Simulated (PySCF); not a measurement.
Isomers of C4H7N. Method: TDDFT wB97X-D/def2-SVPD, vertical, gas phase, core orbitals frozen in the response in PySCF 2.14.0, density-fitted response routines. Geometries: GFN2-xTB; one conformer of each isolated species. Triplets are in the Tamm–Dancoff approximation. 'Strongest' means the level of largest summed f among the lowest 8 singlets; it needn't be the same kind of state in each.

Question: Rank by computed lowest singlet excitation energy, highest first.
A. `N[C@H]1[C@H]2C[C@@H]12`
B. `CCCC#N`
C. `C#CCCN`
D. `CC(C)[N+]#[C-]`

Answer: D (8.11 eV), B (7.91 eV), A (6.86 eV), C (6.58 eV).

```csv
SMILES,S1 (eV),f (strongest),gap (eV),strongest (eV),LUMO (eV),S1 mainly
[C-]#[N+]C(C)C,8.11,0.08,12.60,9.08,2.08,H-2→L+1 (32%)
CCCC#N,7.91,0.02,13.26,9.20,2.00,H-1→L (16%)
N[C@H]1[C@H]2C[C@@H]12,6.86,0.05,11.57,8.01,2.61,H→L (71%)
C#CCCN,6.58,0.06,11.13,7.63,2.23,H→L (73%)
```

H and L stand for HOMO and LUMO.

- `[C-]#[N+]C(C)C`: Löwdin shares by element: HOMO carbon 81% or more, nitrogen 16%; LUMO carbon 42% or more, hydrogen 13% or more (atoms not listed hold the other 46%).
- `CCCC#N`: Löwdin shares by element: HOMO carbon 48% or more, nitrogen 40%; LUMO carbon 54% (atoms not listed hold the other 46%).
- `N[C@H]1[C@H]2C[C@@H]12`: Löwdin shares by element: HOMO nitrogen 65%, hydrogen 11% or more, carbon 11% or more; LUMO hydrogen 35% or more, carbon 18% or more (atoms not listed hold the other 47%).
- `C#CCCN`: Löwdin shares by element: HOMO nitrogen 51%, carbon 28% or more (atoms not listed hold the other 21%); LUMO carbon 51% (atoms not listed hold the other 49%).

Run times: 4 timed runs behind this (TDDFT wB97X-D/def2-SVPD; inputs of 12 atoms) took 13 to 18 s of wall time each, on one thread (processor not recorded).
